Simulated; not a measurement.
Start from `CC(O)(F)S` and change one atom or group to get `C=NC(C)(O)F`.

PBE0-D4/def2-TZVP geometries, multiplicity 1. Each molecule was computed in one conformer, which needn't be the lowest.

| property | `CC(O)(F)S` |
| --- | --- |
| size of the dipole moment (PBE/def2-TZVPP) / D | 0.48 |
| HOMO energy (ωB97M-V/def2-TZVPP) / eV | -9.71 |
| LUMO energy (ωB97M-V/def2-TZVPP) / eV | 1.87 |
| HOMO energy (PBE/def2-TZVPP) / eV | -6.14 |
| HOMO–LUMO gap (PBE/def2-TZVPP) / eV | 5.16 |
| HOMO–LUMO gap (PBE0/def2-TZVPP) / eV | 7.45 |

(1) Give the same properties after the change, and the shifts. (An estimate is asked.)

Results:

(1) The calculation gave: 
| property | `C=NC(C)(O)F` | shift |
| --- | --- | --- |
| size of the dipole moment (PBE/def2-TZVPP) / D | 1.44 | 0.96 |
| HOMO energy (ωB97M-V/def2-TZVPP) / eV | -10.30 | -0.59 |
| LUMO energy (ωB97M-V/def2-TZVPP) / eV | 1.53 | -0.34 |
| HOMO energy (PBE/def2-TZVPP) / eV | -6.33 | -0.19 |
| HOMO–LUMO gap (PBE/def2-TZVPP) / eV | 4.50 | -0.66 |
| HOMO–LUMO gap (PBE0/def2-TZVPP) / eV | 7.20 | -0.25 |

With PBE0 the HOMO falls by 0.45 eV and the LUMO falls by 0.69 eV, so the gap narrows by about 0.24 eV. PBE moves the HOMO by -0.19 eV and ωB97M-V by -0.59 eV. Dipoles are sizes alone; their direction can turn.

Positive LUMOs are unbound, so they and the gaps depend on the basis.

Wall times of runs on species here (10 to 12 atoms): PBE0-D4/def2-TZVPP single point (2 runs), 2.1 to 2.5 s each; B97M-V/def2-TZVPP single point, 6 s; wB97M-V/def2-TZVPP single point (2 runs), 7 to 8 s each; PBE0-D4/def2-TZVP relaxation (2 runs), 19 to 34 s each; PBE0-D4/def2-TZVP vibrational analysis, 2.4 min. They ran on 4 threads of Arm Neoverse V2 (where recorded). Some hosts were shared with other jobs. The program was a development build.
